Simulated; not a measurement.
Reactions of C4H7F (`FCC1CC1`).

Isolated molecules relaxed with PBE0-D4/def2-TZVP; ΔE leaves out vibrations. CBS: MP2 limit from def2 TZ/QZ plus the TZ coupled-cluster correction, frozen cores. This one scheme is used for every species. Functionals use def2-TZVPP. One conformer a species, not always the lowest.

| reaction | ωB97X-V (eV) | CCSD(T)/CBS(def2) (eV) |
| --- | --- | --- |
| `FCC1CC1` + H₂O → `OC1CC1` + fluoromethane | 0.60 | 0.70 |
| `FCC1CC1` + `O=CO` → `O=COCF` + `C1CC1` | 0.34 | 0.39 |
| `FCC1CC1` + `FCCF` → `FCC(F)CF` + `C1CC1` | 0.02 | 0.05 |
| `FCC1CC1` + `C#CC#CC` → `CC#CC#CC1CC1` + fluoromethane | -0.09 | -0.09 |

Largest T1 diagnostic: 0.016, for `O=CO`.

Wall times of runs on species here: PBE0-D4/def2-TZVP vibrational analysis (10 runs), 0.8 s to 2.5 min each. They ran on 2 to 4 threads of various AMD EPYC, Arm Neoverse and Intel Xeon processors (where recorded), plus one NVIDIA H100 GPU for one of the runs. Some shared hosts and GPUs; development build.
